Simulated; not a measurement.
# How the smallest direct gap on the k points sampled of rock-salt SrO moves with the method

No measured value is used here.

```
level (code)           value (eV)
---------------------  ----------
LDA+SOC       (withheld)
PBEsol+SOC          3.26
RPBE          (withheld)
r²SCAN+SOC          3.84
PBE0                5.63
r²SCAN0             5.95
Hartree–Fock       12.96
G0W0@PBE            5.42
G0W0@r²SCAN   (withheld)
```

Some entries are withheld; supply them.


- LDA+SOC, value (eV): 3.21
- RPBE, value (eV): 3.52
- G0W0@r²SCAN, value (eV): 5.68

At these levels the smallest gap is indirect and lower: LDA+SOC 3.14, PBEsol+SOC 3.19, RPBE 3.44, r²SCAN+SOC 3.78, PBE0 5.53, r²SCAN0 5.85, Hartree–Fock 12.86, G0W0@PBE 5.30, G0W0@r²SCAN 5.55 eV. Computed values are for a static lattice. Spin–orbit coupling is included only where a level's name says +SOC; with heavier elements it mostly lowers gaps and can invert bands.  Values are at the measured cell. Cutoffs and k meshes differ between the levels. The program's density-functional and Hartree–Fock values are scalar-relativistic unless marked +SOC, with PAW data made under PBE.
